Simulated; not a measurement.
Input file:

```yaml
crystal:
  periodic: [false, false, false]
  atoms:
    - {symbol: Ta, position_ang: [0.000000, 0.000000, 0.616833]}
    - {symbol: Cl, position_ang: [0.000000, 0.000000, -3.096167]}
    - {symbol: H, position_ang: [0.000000, 0.000000, 2.479333]}
basis:
  gaussian: {orbitals: def2-SVP}
magnetization: {spin_polarized: true, initial_magnetization: 3}
hamiltonian: {pseudopotentials: {relativity: scalar}}
correlation: {method: ccsd_t, electrons: outside_noble_gas}
```

```sh
$ dft run in.yaml --threads 1 --pin off --events-out ev --progress --plain --max-ram 2393MiB
```

The program prints:

```
528 factors; integrals over basis functions are off by at most 1.3e-3 eV
mean field evaluation 1: about -14075.4668 eV, gradient 1.9e1 eV
mean field evaluation 2: about -14075.5420 eV, gradient 1.9e1 eV
mean field evaluation 4: about -14079.1220 eV, gradient 2.5e0 eV
mean field evaluation 8: about -14079.3422 eV, gradient 4.0e-1 eV
mean field evaluation 16: about -14079.3518 eV, gradient 3.0e-2 eV
mean field evaluation 32: about -14079.8383 eV, gradient 3.2e-2 eV
mean field evaluation 64: about -14079.8273 eV, gradient 2.2e-1 eV
mean field evaluation 96: about -14079.3519 eV, gradient 9.0e-3 eV
mean field evaluation 128: about -14079.5735 eV, gradient 5.1e0 eV
mean field evaluation 160: about -14080.3276 eV, gradient 2.0e0 eV
...
mean field evaluation 2016: about -14076.1753 eV, gradient 1.2e1 eV
mean field evaluation 2048: about -14077.0228 eV, gradient 1.6e1 eV
mean field evaluation 2080: about -14076.2170 eV, gradient 1.7e1 eV
mean field evaluation 2112: about -14078.0740 eV, gradient 6.8e0 eV
mean field evaluation 2144: about -14076.6960 eV, gradient 2.0e1 eV
mean field evaluation 2176: about -14076.4386 eV, gradient 1.1e1 eV
mean field evaluation 2208: about -14078.9745 eV, gradient 2.9e-1 eV
mean field -14080.72986408 eV, -517.4572782435 hartree, gradient 1.5e-6 eV, S^2 3.772591; 49 other end points of the search recorded, 0 dependent functions left out
determinant -14080.72986408 eV, -517.4572782435 hartree, with singles and doubles -14086.47851859 eV, -517.6685374000 hartree
determinant -14080.64813978 eV, -517.4542749309 hartree, with singles and doubles -14086.46441444 eV, -517.6680190822 hartree
determinant -14080.47122383 eV, -517.4477733895 hartree, with singles and doubles -14086.22726050 eV, -517.6593038354 hartree
determinant -14080.36122150 eV, -517.4437308784 hartree, with singles and doubles -14086.16725061 eV, -517.6570985127 hartree
determinant -14079.86961457 eV, -517.4256646572 hartree, with singles and doubles -14085.51556704 eV, -517.6331495835 hartree
determinant -14079.85183797 eV, -517.4250113791 hartree, with singles and doubles -14085.35497788 eV, -517.6272480406 hartree
determinant -14079.85165204 eV, -517.4250045463 hartree, with singles and doubles -14085.35470752 eV, -517.6272381052 hartree
determinant -14079.83840664 eV, -517.4245177867 hartree, with singles and doubles -14085.57501611 eV, -517.6353342965 hartree
determinant -14079.80715645 eV, -517.4233693635 hartree, with singles and doubles -14085.57567392 eV, -517.6353584704 hartree
determinant -14079.79420071 eV, -517.4228932490 hartree, with singles and doubles -14085.31157493 eV, -517.6256530115 hartree
determinant -14079.78666301 eV, -517.4226162434 hartree, with singles and doubles -14085.58670828 eV, -517.6357639759 hartree
determinant -14079.73870875 eV, -517.4208539570 hartree, with singles and doubles -14085.23130973 eV, -517.6227033199 hartree
determinant -14079.55365601 eV, -517.4140533941 hartree, with singles and doubles -14085.39550760 eV, -517.6287374803 hartree
determinant -14079.35190326 eV, -517.4066391174 hartree, with singles and doubles -14085.29950644 eV, -517.6252095026 hartree
determinant -14079.13796718 eV, -517.3987771114 hartree, with singles and doubles -14085.19373890 eV, -517.6213226174 hartree
determinant -14079.03978052 eV, -517.3951688181 hartree, with singles and doubles -14085.16199066 eV, -517.6201558911 hartree
determinant -14079.03344185 eV, -517.3949358764 hartree, with singles and doubles -14085.15582281 eV, -517.6199292268 hartree
determinant -14079.02057570 eV, -517.3944630541 hartree, with singles and doubles -14085.13740729 eV, -517.6192524690 hartree
determinant -14079.01564475 eV, -517.3942818450 hartree, with singles and doubles -14085.12909011 eV, -517.6189468181 hartree
determinant -14078.84492519 eV, -517.3880080169 hartree, with singles and doubles -14084.85524249 eV, -517.6088831037 hartree
determinant -14078.67795331 eV, -517.3818719137 hartree, with singles and doubles -14083.92667435 eV, -517.5747588541 hartree
determinant -14078.59142226 eV, -517.3786919562 hartree, with singles and doubles -14084.51703091 eV, -517.5964540574 hartree
determinant -14078.52054257 eV, -517.3760871756 hartree, with singles and doubles -14084.48778225 eV, -517.5953791889 hartree
determinant -14078.37899614 eV, -517.3708854401 hartree, with singles and doubles -14084.27129836 eV, -517.5874235529 hartree
determinant -14077.48350385 eV, -517.3379767056 hartree, with singles and doubles -14083.32472747 eV, -517.5526377142 hartree
determinant -14080.72986408 eV, -517.4572782435 hartree, with singles and doubles -14086.49322339 eV, -517.6690777917 hartree
determinant -14080.64813978 eV, -517.4542749309 hartree, with singles and doubles -14086.49058947 eV, -517.6689809969 hartree
determinant -14080.47122383 eV, -517.4477733895 hartree, with singles and doubles -14086.23807075 eV, -517.6597011048 hartree
determinant -14080.36122150 eV, -517.4437308784 hartree, with singles and doubles -14086.20048715 eV, -517.6583199331 hartree
9 core orbitals not correlated: weight in the atoms' cores, before any rotation towards them, 0.999 or more for the frozen orbitals, at most 0.000 for the correlated occupied ones
reference -14080.72986408 eV, -517.4572782435 hartree; 8, 5 occupied and 38, 41 virtual orbitals, 528 factors
second order -5.02785918 eV of doubles, -0.00000000 eV of singles
cycle   1  -5.76336141 eV  change   -2.1e-6 eV  update   7.6e-6
cycle   2  -5.76336178 eV  change   -3.7e-7 eV  update   7.2e-6
cycle   3  -5.76336605 eV  change   -4.3e-6 eV  update   6.8e-6
perturbative correction -0.14841814 eV, -0.0054542660 hartree
Total energy: -14086.64164827 eV, -517.6745323053 hartree
Relativity: scalar
```

Ran on 1 thread of Arm Neoverse V2, shared host: 49 s wall, 0.17 GiB peak host memory.
